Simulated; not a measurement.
# Nudged elastic band run: H₅NOSi

input.yaml

```yaml
crystal:
  periodic: [false, false, false]
  atoms:
    - { symbol: Si, position_ang: [0.241338, 0.031433, 0.155992] }
    - { symbol: "N", position_ang: [0.756856, 0.116453, 1.799925] }
    - { symbol: H, position_ang: [0.122256, 0.327384, 2.563661] }
    - { symbol: H, position_ang: [1.595678, -0.351394, 2.126446] }
    - { symbol: H, position_ang: [1.501556, -0.123942, -0.629575] }
    - { symbol: H, position_ang: [-0.505944, 1.261889, -0.200151] }
    - { symbol: O, position_ang: [-0.844041, -1.187041, -0.222776] }
    - { symbol: H, position_ang: [-0.543597, -2.090781, -0.067821] }
basis:
  gaussian: { orbitals: def2-SVP }
hamiltonian:
  xc: b3lyp
neb:
  order_check: false
  images: 5
  f_tol: 0.05
  max_iterations: 60
  final_atoms:
    - { symbol: Si, position_ang: [0.24718366, 0.42312262, -0.47674621] }
    - { symbol: "N", position_ang: [0.96462617, -0.02726749, 1.52205758] }
    - { symbol: H, position_ang: [0.52535515, 0.50678439, 2.27602856] }
    - { symbol: H, position_ang: [1.97792939, 0.0846153, 1.59869981] }
    - { symbol: H, position_ang: [0.7482785, -1.01967957, 1.65368552] }
    - { symbol: H, position_ang: [-1.09424023, 0.80430567, 0.21688717] }
    - { symbol: O, position_ang: [-0.08951629, -1.236982, -0.77587644] }
    - { symbol: H, position_ang: [-0.95551435, -1.55089792, -0.489035] }
  initial_path:
    images:
      - { positions_ang: [[0.241338, 0.031433, 0.155992], [0.756856, 0.116453, 1.799925], [0.122256, 0.327384, 2.563661], [1.595678, -0.351394, 2.126446], [1.501556, -0.123942, -0.629575], [-0.505944, 1.261889, -0.200151], [-0.844041, -1.187041, -0.222776], [-0.543597, -2.090781, -0.067821]] }
      - { positions_ang: [[0.16309589, 0.02548989, 0.1047787], [0.87903268, 0.07242132, 1.76171], [0.16222138, 0.11593648, 2.44155034], [1.72746373, -0.15066794, 2.16191455], [1.54662558, -0.0756259, -0.31444006], [-0.56580758, 1.24460686, -0.28836445], [-0.81770684, -1.24157362, -0.34824628], [-0.77082283, -2.00658609, 0.0067982]] }
      - { positions_ang: [[0.08485377, 0.01954679, 0.05356541], [1.00120935, 0.02838964, 1.723495], [0.20218675, -0.09551104, 2.31943968], [1.85924946, 0.05005811, 2.19738309], [1.59169515, -0.02730979, 0.00069488], [-0.62567115, 1.22732472, -0.37657791], [-0.79137268, -1.29610625, -0.47371656], [-0.99804866, -1.92239118, 0.0814174]] }
      - { positions_ang: [[0.00661166, 0.01360368, 0.00235211], [1.12338603, -0.01564204, 1.68528], [0.24215213, -0.30695856, 2.19732902], [1.99103519, 0.25078417, 2.23285164], [1.63676473, 0.02100631, 0.31582982], [-0.68553473, 1.21004258, -0.46479136], [-0.76503852, -1.35063887, -0.59918684], [-1.22527449, -1.83819627, 0.15603661]] }
      - { positions_ang: [[0.08680233, 0.15010999, -0.15734733], [1.07046608, -0.01951719, 1.63087253], [0.33655314, -0.03571091, 2.2235622], [1.98666659, 0.19539455, 2.0214677], [1.34060266, -0.32588898, 0.76178172], [-0.82176989, 1.07479694, -0.23756519], [-0.53986445, -1.31275325, -0.65808337], [-1.13535444, -1.74243015, -0.05898726]] }
      - { positions_ang: [[0.16699299, 0.28661631, -0.31704677], [1.01754612, -0.02339234, 1.57646506], [0.43095414, 0.23553674, 2.24979538], [1.98229799, 0.14000492, 1.81008375], [1.04444058, -0.67278427, 1.20773362], [-0.95800506, 0.9395513, -0.01033901], [-0.31469037, -1.27486762, -0.71697991], [-1.04543439, -1.64666404, -0.27401113]] }
      - { positions_ang: [[0.24718366, 0.42312262, -0.47674621], [0.96462617, -0.02726749, 1.52205758], [0.52535515, 0.50678439, 2.27602856], [1.97792939, 0.0846153, 1.59869981], [0.7482785, -1.01967957, 1.65368552], [-1.09424023, 0.80430567, 0.21688717], [-0.08951629, -1.236982, -0.77587644], [-0.95551435, -1.55089792, -0.489035]] }
```

Run as:

```bash
$ dft run input.yaml --threads 1 --pin off --max-ram 2048MiB --backend cpu --events-out ev --progress --plain --runs-dir out
```

Output, in part (warnings, iteration lines, the closing report on the highest movable image, with atoms numbered from 0):

```
NEB end point (image 0): max|allowed force component| = 1.222e-2 eV/Å (the criterion of neb.relax_end_points is 1.000e-2)
NEB end point (image 6): max|allowed force component| = 2.755e-2 eV/Å (the criterion of neb.relax_end_points is 1.000e-2)
NEB iter   1: max|band force component| = 2.583e1 eV/Å  barrier→ = 6.4553 eV  barrier← = 4.8614 eV  Δτ_max = 0.1969 Å  (170 SCF iters)
NEB iter   2: max|band force component| = 3.526e0 eV/Å  barrier→ = 3.8211 eV  barrier← = 2.2273 eV  Δτ_max = 0.1938 Å  (141 SCF iters)
NEB iter   3: max|band force component| = 2.398e0 eV/Å  barrier→ = 2.8263 eV  barrier← = 1.2324 eV  Δτ_max = 0.1974 Å  (133 SCF iters)
NEB iter   4: max|band force component| = 1.436e0 eV/Å  barrier→ = 2.7920 eV  barrier← = 1.1981 eV  Δτ_max = 0.1990 Å  (135 SCF iters)
NEB iter   5: max|band force component| = 8.549e-1 eV/Å  barrier→ = 2.9350 eV  barrier← = 1.3411 eV  Δτ_max = 0.1112 Å  (134 SCF iters)
NEB iter   6: max|band force component| = 2.488e0 eV/Å  barrier→ = 2.9593 eV  barrier← = 1.3654 eV  CI = image 3  Δτ_max = 0.1991 Å  (131 SCF iters)
NEB iter   7: max|band force component| = 1.343e0 eV/Å  barrier→ = 3.2872 eV  barrier← = 1.6934 eV  CI = image 3  Δτ_max = 0.1995 Å  (129 SCF iters)
NEB iter   8: max|band force component| = 7.532e-1 eV/Å  barrier→ = 3.3502 eV  barrier← = 1.7564 eV  CI = image 3  Δτ_max = 0.1992 Å  (127 SCF iters)
NEB iter   9: max|band force component| = 5.527e-1 eV/Å  barrier→ = 3.2853 eV  barrier← = 1.6914 eV  CI = image 3  Δτ_max = 0.1049 Å  (128 SCF iters)
NEB iter  10: max|band force component| = 3.279e-1 eV/Å  barrier→ = 3.2468 eV  barrier← = 1.6530 eV  CI = image 3  Δτ_max = 0.1067 Å  (122 SCF iters)
NEB iter  11: max|band force component| = 2.358e-1 eV/Å  barrier→ = 3.2405 eV  barrier← = 1.6467 eV  CI = image 3  Δτ_max = 0.1048 Å  (125 SCF iters)
NEB iter  12: max|band force component| = 2.106e-1 eV/Å  barrier→ = 3.2364 eV  barrier← = 1.6426 eV  CI = image 3  Δτ_max = 0.1981 Å  (120 SCF iters)
NEB iter  13: max|band force component| = 3.371e-1 eV/Å  barrier→ = 3.2327 eV  barrier← = 1.6389 eV  CI = image 3  Δτ_max = 0.0991 Å  (121 SCF iters)
NEB iter  14: max|band force component| = 3.758e-1 eV/Å  barrier→ = 3.2288 eV  barrier← = 1.6350 eV  CI = image 3  Δτ_max = 0.0509 Å  (125 SCF iters)
NEB iter  15: max|band force component| = 2.132e-1 eV/Å  barrier→ = 3.2239 eV  barrier← = 1.6300 eV  CI = image 3  Δτ_max = 0.0506 Å  (116 SCF iters)
NEB iter  16: max|band force component| = 1.158e-1 eV/Å  barrier→ = 3.2179 eV  barrier← = 1.6241 eV  CI = image 3  Δτ_max = 0.1006 Å  (115 SCF iters)
NEB iter  17: max|band force component| = 1.354e-1 eV/Å  barrier→ = 3.2022 eV  barrier← = 1.6084 eV  CI = image 3  Δτ_max = 0.1007 Å  (125 SCF iters)
NEB iter  18: max|band force component| = 2.213e-1 eV/Å  barrier→ = 3.1826 eV  barrier← = 1.5888 eV  CI = image 3  Δτ_max = 0.0502 Å  (125 SCF iters)
NEB iter  19: max|band force component| = 2.667e-1 eV/Å  barrier→ = 3.1727 eV  barrier← = 1.5789 eV  CI = image 3  Δτ_max = 0.1007 Å  (117 SCF iters)
NEB iter  20: max|band force component| = 3.352e-1 eV/Å  barrier→ = 3.1548 eV  barrier← = 1.5609 eV  CI = image 3  Δτ_max = 0.0998 Å  (119 SCF iters)
NEB iter  21: max|band force component| = 3.688e-1 eV/Å  barrier→ = 3.1434 eV  barrier← = 1.5496 eV  CI = image 3  Δτ_max = 0.0530 Å  (117 SCF iters)
NEB iter  22: max|band force component| = 2.705e-1 eV/Å  barrier→ = 3.1396 eV  barrier← = 1.5458 eV  CI = image 3  Δτ_max = 0.0928 Å  (117 SCF iters)
NEB iter  23: max|band force component| = 1.575e-1 eV/Å  barrier→ = 3.1380 eV  barrier← = 1.5442 eV  CI = image 3  Δτ_max = 0.0599 Å  (120 SCF iters)
NEB iter  24: max|band force component| = 7.838e-2 eV/Å  barrier→ = 3.1381 eV  barrier← = 1.5443 eV  CI = image 3  Δτ_max = 0.0219 Å  (112 SCF iters)
NEB iter  25: max|band force component| = 5.743e-2 eV/Å  barrier→ = 3.1374 eV  barrier← = 1.5435 eV  CI = image 3  Δτ_max = 0.0147 Å  (114 SCF iters)
NEB iter  26: max|band force component| = 1.684e-2 eV/Å  barrier→ = 3.1373 eV  barrier← = 1.5435 eV  CI = image 3  Δτ_max = 0.0000 Å  (231 SCF iters)
Total energy: -11490.03417049 eV, -422.2509675406 hartree
Atom 0 at     0.352158    -0.310401    -0.208013 Å, force    -0.001174     0.008171     0.000692 eV/Å
Atom 1 at     0.998007     0.009085     1.569763 Å, force     0.002888    -0.004470    -0.005913 eV/Å
Atom 2 at     1.329847    -0.812692     2.075982 Å, force     0.000461     0.001065     0.002781 eV/Å
Atom 3 at     0.754329     0.761923     2.224735 Å, force     0.000472    -0.000042    -0.000288 eV/Å
Atom 4 at     1.820172    -0.078496     0.471690 Å, force    -0.002426     0.002303     0.004713 eV/Å
Atom 5 at    -0.300492     1.040933    -0.377732 Å, force    -0.000070     0.000262    -0.000922 eV/Å
Atom 6 at    -0.868186    -1.467167    -0.216916 Å, force    -0.002508    -0.017141    -0.002658 eV/Å
Atom 7 at    -1.761733    -1.159183    -0.013807 Å, force     0.002356     0.009852     0.001595 eV/Å
Dipole moment:    -0.105482     0.222196     0.572247 e Å
```

It converged. The profile has 3 maxima (images 1, 3, 5) with wells between them (images 2, 4): this band takes more than one step, which may be the mechanism or a detour left from its start path. Neighbouring images differ by up to 3.1 eV, so the band resolves the path poorly. A vibrational analysis at the climbing image gives one clearly imaginary mode, 1497i cm⁻¹: a first-order saddle point. The orbitals stay closed-shell, which can raise the energy where a bond breaks towards radicals; this wasn't checked here.

Final band (atoms are numbered from 1 in the order of the input):

| image | path coordinate (Å) | energy (eV) | Si1–H5 (Å) | N2–H5 (Å) |
| --- | --- | --- | --- | --- |
| 0 | 0.00 | 0.00 | 1.49 | 2.55 |
| 1 | 1.73 | 0.10 | 1.49 | 2.58 |
| 2 | 3.47 | 0.04 | 1.49 | 2.79 |
| 3 | 5.20 | 3.14 | 1.63 | 1.37 |
| 4 | 6.69 | 1.59 | 2.72 | 1.02 |
| 5 | 8.17 | 1.60 | 2.65 | 1.02 |
| 6 | 9.66 | 1.59 | 2.62 | 1.02 |

The run took 4.5 min on 1 thread of Arm Neoverse V1, on a shared host, peak memory 0.13 GiB.
